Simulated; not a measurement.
in.yaml

```yaml
crystal:
  periodic: [false, false, false]
  atoms:
    - {symbol: B, position_ang: [0.000000, 0.000000, 1.437601]}
    - {symbol: C, position_ang: [0.000000, 0.000000, -0.183399]}
    - {symbol: H, position_ang: [0.000000, 0.000000, -1.254201]}
basis:
  gaussian: {orbitals: 6-31G}
magnetization: {spin_polarized: true, initial_magnetization: 2}
correlation: {method: bccd, electrons: all}
```

```sh
$ dft run in.yaml --threads 1 --pin off --events-out ev --progress --plain --max-ram 2393MiB
```

The program prints:

```
285 factors; integrals over basis functions are off by at most 2.7e-4 eV
mean field evaluation 1: about -1711.2418 eV, gradient 7.3e0 eV
mean field evaluation 2: about -1711.2435 eV, gradient 7.3e0 eV
mean field evaluation 4: about -1711.9876 eV, gradient 9.7e-1 eV
mean field evaluation 8: about -1712.0123 eV, gradient 8.2e-3 eV
mean field evaluation 16: about -1712.0883 eV, gradient 1.2e-1 eV
mean field evaluation 32: about -1712.0123 eV, gradient 7.5e-4 eV
mean field evaluation 64: about -1712.0702 eV, gradient 8.5e-1 eV
mean field evaluation 96: about -1710.0020 eV, gradient 8.3e0 eV
mean field evaluation 128: about -1707.4400 eV, gradient 6.0e0 eV
mean field evaluation 160: about -1710.9495 eV, gradient 9.7e-4 eV
...
cycle  13  -3.12522148 eV  change    3.4e-4 eV  update   4.6e-4
cycle  14  -3.12506880 eV  change    1.5e-4 eV  update   2.6e-4
cycle  15  -3.12505337 eV  change    1.5e-5 eV  update   1.8e-4
cycle  16  -3.12489287 eV  change    1.6e-4 eV  update   1.0e-4
cycle  17  -3.12470299 eV  change    1.9e-4 eV  update   4.6e-5
cycle  18  -3.12476296 eV  change   -6.0e-5 eV  update   2.6e-5
cycle  19  -3.12477458 eV  change   -1.2e-5 eV  update   1.1e-5
cycle  20  -3.12477538 eV  change   -8.1e-7 eV  update   5.9e-6
cycle  21  -3.12478425 eV  change   -8.9e-6 eV  update   3.5e-6
cycle  22  -3.12478540 eV  change   -1.2e-6 eV  update   2.1e-6
Total energy: -1715.21477718 eV, -63.0329804470 hartree
```

Ran on 1 thread of Arm Neoverse V2, shared host: 3.3 s wall, 0.14 GiB peak host memory.
